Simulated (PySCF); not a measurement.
# C4H9NO (isobutyramide): levels of theory compared

Wanted: a comparison of 5 runs (B2PLYP/6-31G*, CAM-B3LYP/6-31G*, M06-2X/6-31G*, wB97M-V/6-31G*, wB97X/6-31G*) of C4H9NO (isobutyramide). 

Program for the calculation: PySCF 2.14.0.

1 further run of the same task is left out (set aside as unsound or not needed).

### 1 Starting point

C4H9NO: 15 atoms, total charge 0, spin state singlet. SMILES: `CC(C)C(N)=O`. The C2–C4 distance was set to 2.288 Å, away from the relaxed value. At this shape a bond of the SMILES string is far longer than usual.

Bond lengths: C1–C2 1.529 Å, C2–C3 1.528 Å, C4–N5 1.355 Å, C4–O6 1.209 Å, C1–H7 1.088 Å, C1–H8 1.088 Å, C1–H9 1.087 Å, C2–H10 1.095 Å, C3–H11 1.087 Å, C3–H12 1.088 Å, C3–H13 1.087 Å, N5–H14 1.007 Å, N5–H15 1.004 Å. Some angles: C1–C2–C3 110.8°, N5–C4–O6 121.9°, C1–C2–H10 109.5°, C3–C2–H10 109.5°, C2–C1–H7 110.7°, C2–C1–H8 110.4°, C2–C1–H9 109.5°, C2–C3–H11 110.4°, C2–C3–H12 110.7°, C2–C3–H13 109.5°. A long bond or contact: C2–C4 2.288 Å.

### 2 The energy at B2PLYP/6-31G(d) (spherical functions) (run 1)

start.xyz

```xyz
15
C4H9NO
C     -0.835422    -1.865758    -0.580307
C      0.214658    -0.777668    -0.804567
C     -0.029422    -0.050468    -2.126647
C      0.062840     0.739960     0.900790
N      1.184750     0.872160     1.648920
O     -0.936460     1.381950     1.129010
H     -0.638752    -2.405758     0.343593
H     -0.830772    -2.573758    -1.405917
H     -1.820102    -1.410828    -0.510557
H      1.212188    -1.228948    -0.814017
H     -0.033522    -0.757108    -2.953157
H      0.745098     0.692412    -2.306187
H     -0.990552     0.455822    -2.089947
H      1.182170     1.524060     2.415780
H      2.019390     0.344950     1.468440
```

job.py

```python
from pyscf import gto, dft, mp

mol = gto.M(
    atom='start.xyz',
    max_memory=1860,
    spin=0,
    verbose=3,
    basis='6-31g*',
)

calc0 = dft.RKS(mol)
calc0.xc = '0.53*HF + 0.47*B88, 0.73*LYP'
calc0.conv_tol = 1e-10
calc0.grids.level = 5
calc0.kernel()
if not calc0.converged:
    calc0 = calc0.newton().run(calc0.mo_coeff, calc0.mo_occ)

pt = mp.MP2(calc0, frozen=6).run()
e_final = calc0.e_tot + 0.27 * pt.e_corr
print('PT2 part  %.8f' % (0.27 * pt.e_corr))
print('Final energy', e_final)
```

The run is started by

```console
$ OMP_NUM_THREADS=1 python job.py
```

Log:

```text
converged SCF energy = -287.131180587911
E(RMP2) = -288.206615806412  E_corr = -1.07543521850133
E(SCS-RMP2) = -288.186992113549  E_corr = -1.05581152563857
PT2 part  -0.29036751
Final energy -287.4215480969059
```

It took 35 s on 1 thread of Intel Xeon at 2.70GHz, shared host; peak memory 0.54 GiB.

### 3 The energy at CAM-B3LYP/6-31G(d) (spherical functions) (run 2)

input.xyz

```xyz
15

C     -0.835422    -1.865758    -0.580307
C      0.214658    -0.777668    -0.804567
C     -0.029422    -0.050468    -2.126647
C      0.062840     0.739960     0.900790
N      1.184750     0.872160     1.648920
O     -0.936460     1.381950     1.129010
H     -0.638752    -2.405758     0.343593
H     -0.830772    -2.573758    -1.405917
H     -1.820102    -1.410828    -0.510557
H      1.212188    -1.228948    -0.814017
H     -0.033522    -0.757108    -2.953157
H      0.745098     0.692412    -2.306187
H     -0.990552     0.455822    -2.089947
H      1.182170     1.524060     2.415780
H      2.019390     0.344950     1.468440
```

calc.py

```python
from pyscf import gto, dft

molecule = gto.Mole()
molecule.atom = 'input.xyz'
molecule.verbose = 3
molecule.spin = 0
molecule.max_memory = 1860
molecule.basis = '6-31g*'
molecule.build()

mf = dft.RKS(molecule, xc='cam-b3lyp')
mf.conv_tol = 1e-10
mf.grids.level = 5
mf.kernel()
if not mf.converged:
    mf = mf.newton().run(mf.mo_coeff, mf.mo_occ)

e_tot = mf.e_tot
print(f'total energy: {e_tot:.8f} hartree')
```

The run is started by

```console
$ OMP_NUM_THREADS=1 python calc.py
```

Log:

```text
converged SCF energy = -287.594047093151
total energy: -287.59404709 hartree
```

Wall time 81 s (1 thread of Intel Xeon at 2.70GHz, shared host); peak memory 0.54 GiB.

### 4 A single-point energy at M06-2X/6-31G(d) (spherical functions) (run 3)

calc.py

```python
from pyscf import gto, dft

system = gto.Mole()
system.atom = [
    ('C', (-0.835422, -1.865758, -0.580307)),
    ('C', (0.214658, -0.777668, -0.804567)),
    ('C', (-0.029422, -0.050468, -2.126647)),
    ('C', (0.062840, 0.739960, 0.900790)),
    ('N', (1.184750, 0.872160, 1.648920)),
    ('O', (-0.936460, 1.381950, 1.129010)),
    ('H', (-0.638752, -2.405758, 0.343593)),
    ('H', (-0.830772, -2.573758, -1.405917)),
    ('H', (-1.820102, -1.410828, -0.510557)),
    ('H', (1.212188, -1.228948, -0.814017)),
    ('H', (-0.033522, -0.757108, -2.953157)),
    ('H', (0.745098, 0.692412, -2.306187)),
    ('H', (-0.990552, 0.455822, -2.089947)),
    ('H', (1.182170, 1.524060, 2.415780)),
    ('H', (2.019390, 0.344950, 1.468440)),
]
system.verbose = 4
system.max_memory = 1860
system.basis = '6-31g*'
system.build()

myscf = dft.RKS(system)
myscf.xc = 'm06-2x'
myscf.grids.level = 5
myscf.conv_tol = 1e-10
myscf.kernel()
if not myscf.converged:
    myscf = myscf.newton().run(myscf.mo_coeff, myscf.mo_occ)

e_final = myscf.e_tot
print('Final energy', e_final)
```

The run is started by

```console
$ OMP_NUM_THREADS=1 python calc.py
```

Log:

```text
PySCF version 2.14.0

[... 90 lines left out ...]
converged SCF energy = -287.603675157036
Final energy -287.6036751570365
```

Wall time 86 s (1 thread of Intel Xeon at 2.70GHz, shared host); peak memory 0.59 GiB.

Run 4 isn't shown in full; the table further down has it.

### 5 The energy at wB97X/6-31G(d) (spherical functions) (run 5)

input.py

```python
from pyscf import gto, dft

mol = gto.M(
    atom=[
    ('C', (-0.835422, -1.865758, -0.580307)),
    ('C', (0.214658, -0.777668, -0.804567)),
    ('C', (-0.029422, -0.050468, -2.126647)),
    ('C', (0.062840, 0.739960, 0.900790)),
    ('N', (1.184750, 0.872160, 1.648920)),
    ('O', (-0.936460, 1.381950, 1.129010)),
    ('H', (-0.638752, -2.405758, 0.343593)),
    ('H', (-0.830772, -2.573758, -1.405917)),
    ('H', (-1.820102, -1.410828, -0.510557)),
    ('H', (1.212188, -1.228948, -0.814017)),
    ('H', (-0.033522, -0.757108, -2.953157)),
    ('H', (0.745098, 0.692412, -2.306187)),
    ('H', (-0.990552, 0.455822, -2.089947)),
    ('H', (1.182170, 1.524060, 2.415780)),
    ('H', (2.019390, 0.344950, 1.468440)),
],
    spin=0,
    verbose=4,
    max_memory=1860,
    basis='6-31g*',
)

mf = dft.RKS(mol, xc='wb97x')
mf.grids.level = 5
mf.conv_tol = 1e-10
mf.kernel()
if not mf.converged:
    mf = mf.newton().run(mf.mo_coeff, mf.mo_occ)

energy = mf.e_tot
print(f'total energy: {energy:.8f} hartree')
```

The run is started by

```console
$ OMP_NUM_THREADS=1 python input.py
```

Log:

```text
PySCF version 2.14.0

[... 86 lines left out ...]
converged SCF energy = -287.66653657245
total energy: -287.66653657 hartree
```

It took 69 s on 1 thread of Intel Xeon at 2.70GHz, shared host; peak memory 0.54 GiB.

### 6 Overview of the runs

```csv
run,level,frozen core orbitals,nlc grid,energy (Eh),dipole moment (D),HOMO energy (eV),LUMO energy (eV),wall time
1,B2PLYP/6-31G* (spherical functions),6,–,-287.421548,3.58,-7.07,1.20,35 s
2,CAM-B3LYP/6-31G* (spherical functions),–,–,-287.594047,3.41,-7.28,0.98,81 s
3,M06-2X/6-31G* (spherical functions),–,–,-287.603675,3.43,-7.22,0.67,86 s
4,wB97M-V/6-31G* (spherical functions),–,1,-287.608359,3.38,-8.10,1.90,4.4 min
5,wB97X/6-31G* (spherical functions),–,–,-287.666537,3.44,-8.25,1.99,69 s
```

### 7 Outcome

| quantity | value |
| --- | --- |
| run 5: total energy | -287.66654 Eh |
| run 5: dipole moment | 3.44 D |
| run 5: HOMO energy | -8.25 eV |
| run 5: LUMO energy | 1.99 eV |
| run 5: HOMO–LUMO gap | 10.24 eV |

In words: The dipole moment (its size) runs from 3.38 D (wB97M-V/6-31G*) to 3.58 D (B2PLYP/6-31G*). A double hybrid's value is that of its SCF part. The HOMO–LUMO gap runs from 7.89 eV (M06-2X/6-31G*) to 10.24 eV (wB97X/6-31G*). Totals of different functionals can't be ranked against each other. All runs together took 8.9 min, the longest 4.4 min.
